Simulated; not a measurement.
The input, for the program:

```yaml
crystal:
  periodic: [false, false, false]
  atoms:
    - {symbol: C, position_ang: [0.030248, 0.053964, -0.000172]}
    - {symbol: H, position_ang: [1.123400, 0.067861, -0.000405]}
    - {symbol: H, position_ang: [-0.528364, 0.993708, -0.002974]}
    - {symbol: H, position_ang: [-0.955475, -1.704608, 0.005427]}
basis:
  gaussian: {orbitals: 6-31G}
total_charge: 1
magnetization: {spin_polarized: true, initial_magnetization: 0}
hamiltonian: {xc: {name: PBE0}}
correlation: {method: ccsdtq, electrons: outside_noble_gas}
charge: 1
```

```sh
$ dft run in.yaml --threads 1 --pin off --events-out ev --progress --plain --max-ram 2393MiB
```

**Question.** One thing in this input was set wrong on purpose, beside settings that are merely unusual. What is the gravest fault, and what does the program do?

**Answer.** Unknown input key. How the run ends: refused.
```
Error: YAML parse error: error: line 14 column 1: unknown field `charge`, expected one of crystal, accuracy, basis, kpoints, hamiltonian, magnetization, projection, total_charge, correlation, batch, efield, external_charges, scf, relax, neb, saddle, md, ramp, phonons, dielectric, real_time, elastic, magnetic_configurations, gw, evaluate, workflow, output, checkpoint, execution
  --> <input>:14:1
   |
12 | hamiltonian: {xc: {name: PBE0}}
13 | correlation: {method: ccsdtq, electrons: outside_noble_gas}
14 | charge: 1
   | ^ unknown field `charge`, expected one of crystal, accuracy, basis, kpoints, hamiltonian, magnetization, projection, total_charge, correlation, batch, efield, external_charges, scf, relax, neb, saddle, md, ramp, phonons, dielectric, real_time, elastic, magnetic_configurations, gw, evaluate, workflow, output, checkpoint, execution
```

Run time: the CCSDTQ/6-31G run behind this (4 atoms in its input) lasted 0.03 s of wall time on one thread of Intel Xeon Platinum 8488C. The host was shared, so the time is rough. The program was a development build.
